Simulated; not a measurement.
**2H MoTe2: smallest direct gap on the k points sampled by level of theory**

No measured gap is used here.

| level (code) | value (eV) | cell (Å³/atom) |
|---|---|---|
| LDA+SOC | 0.97 | 24.96 |
| BLYP | 1.04 | 24.96 |
| PBE+SOC | 0.98 | 24.96 |
| revPBE | 1.03 | 37.37 |
| PBE-D3(BJ) | 1.03 | 24.17 |
| PBE-D4 | 1.06 | 24.29 |
| PBEsol-D3(BJ) | 0.79 | 22.69 |
| r²SCAN+SOC | 1.06 | 24.96 |
| r²SCAN+rVV10 | ___ | 25.67 |
| B3LYP (VWN-RPA form) | ___ | 24.96 |
| dielectric-dependent PBE hybrid | ___ | 24.96 |
| HSE06+SOC | ___ | 24.96 |

**Question.** Complete the blanks.

**Answer.** 
- r²SCAN+rVV10, value (eV): 1.09
- B3LYP (VWN-RPA form), value (eV): 1.87
- dielectric-dependent PBE hybrid, value (eV): 1.28
- HSE06+SOC, value (eV): 1.32

At these levels the smallest gap is indirect and lower: LDA+SOC 0.67, BLYP 0.74, PBE+SOC 0.69, PBE-D3(BJ) 0.59, PBE-D4 0.61, PBEsol-D3(BJ) 0.31, r²SCAN+SOC 0.81, r²SCAN+rVV10 0.87, B3LYP (VWN-RPA form) 1.58, dielectric-dependent PBE hybrid 0.95, HSE06+SOC 1.08 eV. Computed values are for a static lattice. Spin–orbit coupling is included only where a level's name says +SOC; with heavier elements it mostly lowers gaps and can invert bands.  The dielectric-dependent PBE hybrid took an exact-exchange fraction of 0.059 (1/ε∞ as computed). revPBE: the layers have drifted apart (37.37 Å³/atom against 24.96 in the measured cell), so its gap is that of nearly separate layers, not of the bulk crystal. revPBE: the cell comes from a level without a dispersion term, which matters for the spacing of layers, chains or molecules. Values are at the measured cell; revPBE at the level's own equilibrium cell; PBE-D3(BJ) at the level's own equilibrium cell; PBE-D4 at the level's own equilibrium cell; PBEsol-D3(BJ) at the level's own equilibrium cell; r²SCAN+rVV10 at the level's own equilibrium cell. Cutoffs and k meshes differ between the levels. The program's density-functional and Hartree–Fock values are scalar-relativistic unless marked +SOC, with PAW data made under PBE.
